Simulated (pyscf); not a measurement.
Single points on ωB97X-D3(BJ)/def2-SVP structures (PySCF, gas phase).

**Question.** Estimate the classical barrier height and the reaction energy of O=Cr(=O)(F)–SH + HF → O=Cr(=O)(F)–F + H₂S at ωB97M-D3(BJ)/def2-TZVP. The step runs on the singlet surface, breaks Cr–S, F–H and forms Cr–F, H–S; take the separated reactants as zero.

**Answer.** ΔE‡ = 15.2 kcal/mol, ΔE = -0.3 kcal/mol. Zero-point energy shifts the barrier by -0.5 kcal/mol. It is a four-centre exchange, with an imaginary mode of 838i cm⁻¹. One saddle was located; it need not be the lowest between these sides.
